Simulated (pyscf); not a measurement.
Structures and frequencies: ωB97X-D3(BJ)/def2-SVP in PySCF.

PBE/def2-TZVP puts the barrier of `[CH3][CH2][N]([SiH3])[CH2][CH3]` + `[OH2]` → `[CH3][CH2][N]([CH2][CH3])[SiH2][OH]` + `[H][H]` (four-centre exchange; singlet surface; H–Si, H–O broken, O–Si, H–H formed) at 107.8 kJ/mol and the reaction energy at -90.6 kJ/mol, from the separated reactants. What do B3LYP-D3(BJ)/def2-TZVP, M06-2X/def2-TZVP, ωB97M-D3(BJ)/def2-TZVP give on the same structures?

B3LYP-D3(BJ): ΔE‡ = 129.3 kJ/mol, ΔE = -96.9 kJ/mol; M06-2X: ΔE‡ = 128.3 kJ/mol, ΔE = -105.6 kJ/mol; ωB97M-D3(BJ): ΔE‡ = 125.0 kJ/mol, ΔE = -95.4 kJ/mol. PBE's barrier lies under all of them, by 17.2 to 21.5 kJ/mol. Its reaction energy lies over all of them, by 4.8 to 15.0 kJ/mol. Low barriers are usual for a GGA, whose delocalisation error favours stretched bonds. One saddle was located; it need not be the lowest between these sides.
